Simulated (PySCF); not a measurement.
**[ClF4]-: structure of the singlet**

Aim: relax [ClF4]- as a singlet from a hand-made square planar geometry, check by its vibrations whether the end is a minimum, and collect its spectrum and constants.

Method: PBE0, basis Cl def2-SVPD, F def2-SVPD, no relativity, density fitting; program: PySCF 2.14.0.

## Step 1: The system as given

5 atoms, charge -1, spin multiplicity 1.

Bond lengths: Cl1–F2 1.630 Å, Cl1–F3 1.630 Å, Cl1–F4 1.630 Å, Cl1–F5 1.630 Å. Angles: F2–Cl1–F3 90.0°, F2–Cl1–F4 180.0°, F2–Cl1–F5 90.0°, F3–Cl1–F4 90.0°, F3–Cl1–F5 180.0°, F4–Cl1–F5 90.0°.

```xyz
5
charge -1 multiplicity 1
Cl    0.0000    0.0000    0.0000
F     1.6300    0.0000    0.0000
F     0.0000    1.6300    0.0000
F    -1.6300    0.0000    0.0000
F     0.0000   -1.6300    0.0000
```

## Step 2: Relaxing the singlet from the square planar start

One driver script runs all steps and calls PySCF; scf.py shows how it sets up the SCF of each step. The optimiser is the driver's own. Before each start the driver seeks the lowest SCF state from one or more starting densities and follows internal instabilities, so scf.py alone need not reach the same state.

The program finds D4h symmetry in the start, which this walk keeps.

Input file scf.py:

```python
from pyscf import gto, scf, dft
mol = gto.M(atom='''
Cl     0.000000     0.000000     0.000000
F      1.630000    -0.000000    -0.000000
F      0.000000     1.630000    -0.000000
F     -1.630000     0.000000     0.000000
F     -0.000000    -1.630000     0.000000''',
    basis={'Cl': 'def2-SVPD', 'F': 'def2-SVPD'},
    charge=-1, spin=0)
mf = dft.RKS(mol, xc='PBE0')
mf.grids.atom_grid = (50, 194)
aux = {'Cl': 'def2-universal-JKFIT', 'F': 'def2-universal-JKFIT'}
mf = mf.density_fit(auxbasis=aux)
mf.kernel()
```

Steps of the walk:

```csv
step,energy (Eh),change (kJ/mol),largest symmetric gradient (Eh/bohr)
0,-858.421803,0.00,0.11160
1,-858.489123,-176.75,0.01486
2,-858.490938,-181.51,0.00560
3,-858.491267,-182.38,0.00056
4,-858.491270,-182.39,0.00002
```

The walk needed 8.5 s of wall time on 4 threads, shared host.

After 4 steps and 182.4 kJ/mol it ends at D4h: Cl–F 1.825 Å (×4); F–Cl–F 90.0° (×4), F–Cl–F 180.0° (×2).

## Step 3: Vibrations and properties at this point

On the finer grid the gradient is checked again; gradients at displacements of ±0.01 bohr then give force constants and infrared intensities.

Changes to scf.py since step 2:

```diff
@@ -3,5 +3,5 @@
-Cl     0.000000     0.000000     0.000000
-F      1.630000    -0.000000    -0.000000
-F      0.000000     1.630000    -0.000000
-F     -1.630000     0.000000     0.000000
-F     -0.000000    -1.630000     0.000000''',
+Cl    -0.000000     0.000000    -0.000000
+F      1.825468    -0.000000     0.000000
+F      0.000000     1.825468     0.000000
+F     -1.825468     0.000000    -0.000000
+F     -0.000000    -1.825468    -0.000000''',
@@ -11 +11 @@
-mf.grids.atom_grid = (50, 194)
+mf.grids.atom_grid = (75, 302)
```

This SCF starts from the last density.

Log of the central SCF (cycles and frontier levels):

```text
init E= -858.491047290101
  HOMO = -0.148558300231516  LUMO = 0.094383740660853  gap/eV = 6.61079
cycle= 1 E= -858.491047289742  delta_E= 3.59e-10  |g|= 4.7e-05  |ddm|= 5.09e-05
  HOMO = -0.148556567945274  LUMO = 0.0943861699805725  gap/eV = 6.61081
cycle= 2 E= -858.491047287202  delta_E= 2.54e-09  |g|= 0.000124  |ddm|= 0.000131
  HOMO = -0.148557028609988  LUMO = 0.0943854066529933  gap/eV = 6.61080
cycle= 3 E= -858.491047290161  delta_E= -2.96e-09  |g|= 6.46e-06  |ddm|= 9.57e-05
  HOMO = -0.148557292128993  LUMO = 0.0943850375795535  gap/eV = 6.61080
cycle= 4 E= -858.49104729017  delta_E= -9.09e-12  |g|= 7.12e-07  |ddm|= 5.01e-06
  HOMO = -0.14855749681549  LUMO = 0.0943848173441805  gap/eV = 6.61080
Extra cycle  E= -858.491047290168  delta_E= 1.82e-12  |g|= 8.33e-07  |ddm|= 1.14e-06
converged SCF energy = -858.491047290168
```

The whole step took 22 s.

Geometry: D4h; Cl–F 1.825 Å (×4); F–Cl–F 90.0° (×4), F–Cl–F 180.0° (×2).

Harmonic modes (main isotopes):

```csv
symmetry,ω (cm⁻¹),IR (km/mol),μ (u),type
b2u,179,0.0,19.00,bend
eu,202,41.9,19.44,bend
b2g,256,0.0,19.00,bend
b1g,391,0.0,19.00,stretch
a2u,420,25.5,27.65,bend
a1g,496,0.0,19.00,stretch
eu,571,1125,26.77,stretch
```

Every mode is real; the point is a minimum.

Properties at this point:

```
Dipole moment about the centre of mass                          : 0.00 D
Highest occupied level                                          : -4.04 eV
Lowest empty level                                              : 2.57 eV
Rotational constants                                            : 0.1331, 0.1331, 0.06657 cm⁻¹
Zero-point energy                                               : 19.7 kJ/mol
Principal polarisabilities                                      : 25.5, 55.6, 55.6 bohr³
Principal traceless quadrupole moments about the centre of mass : -6.12, -6.12, 12.23 D Å
Entropy at 298.15 K and 1 bar                                   : 311.5 J/(mol K)
Heat capacity Cp at 298.15 K                                    : 90.4 J/(mol K)
Enthalpy at 298.15 K above 0 K                                  : 18.78 kJ/mol
Rotational symmetry number                                      : 8
```

Populations by atom (charges in e):

| atom | Mulliken | Löwdin | polar tensor | Mayer order to Cl1 |
| --- | --- | --- | --- | --- |
| Cl1 | 1.03 | 1.24 | 2.21 | – |
| F2,3,4,5 | -0.51 | -0.56 | -0.80 | 0.52 |

Outer orbital energies (eV). occupied: -6.29, -6.29, -5.91, -5.91, -5.90, -5.31, -4.33, -4.04; empty: 2.57, 2.57, 5.07, 6.05.

Mulliken populations on Cl1: s 5.97, p 9.73, d 0.26.

## Step 4: Stability of the closed shell

At the lowest minimum the closed shell is tested against spin polarisation, on the (50, 194) grid. It is stable.

## Step 5: Summary of results

| quantity | value |
| --- | --- |
| minimum | singlet, D4h |
| geometry | Cl–F 1.825 Å (×4); F–Cl–F 90.0° (×4), F–Cl–F 180.0° (×2) |
| wavenumbers (cm⁻¹) | 179 (b2u), 202 (eu), 256 (b2g), 391 (b1g), 420 (a2u), 496 (a1g), 571 (eu) |
| dipole moment (centre of mass) | 0.00 D |
| highest occupied, lowest empty level | -4.04, 2.57 eV |
| polar-tensor charge of Cl1 | +2.21 e |
| zero-point energy | 19.7 kJ/mol |
| entropy at 298.15 K | 311.5 J/(mol K) |

The square planar start keeps its D4h symmetry and ends in a minimum. The strongest infrared band lies at 571 cm⁻¹ (eu, stretch). Other starts or spin states, not run here, may lie lower.

The search up to here took 40 s.
